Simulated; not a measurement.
The Si1–O2 bond of SiO is stretched (multiplicity 1).


Correlated levels freeze the cores.

Programs: an electronic-structure code with Gaussian orbitals. Each number belongs to the level named beside it.

FIC-MRCISD+Q on CASSCF(10,8)/cc-pV(T+d)Z, total energies (hartree):

| R (Å) | CASSCF | MRCISD | weight c² of the reference |
|---|---|---|---|
| 1.513 | -363.965083 | -364.180901 | 0.93458 |
| 2.648 | -363.717902 | -363.945235 | 0.92452 |
| 6.053 | -363.671932 | -363.887852 | 0.92622 |

Task: Add the Davidson correction (E_MRCISD − E_CASSCF)(1 − c²)/c² and give the energies above the first point at the three levels.

Result: 
Corrections (hartree): -0.015107, -0.018561, -0.017199. Above the first point (kcal/mol):
- R = 2.648 Å: CASSCF 155.1, MRCISD 147.9, with the correction 145.7
- R = 6.053 Å: CASSCF 184.0, MRCISD 183.9, with the correction 182.6
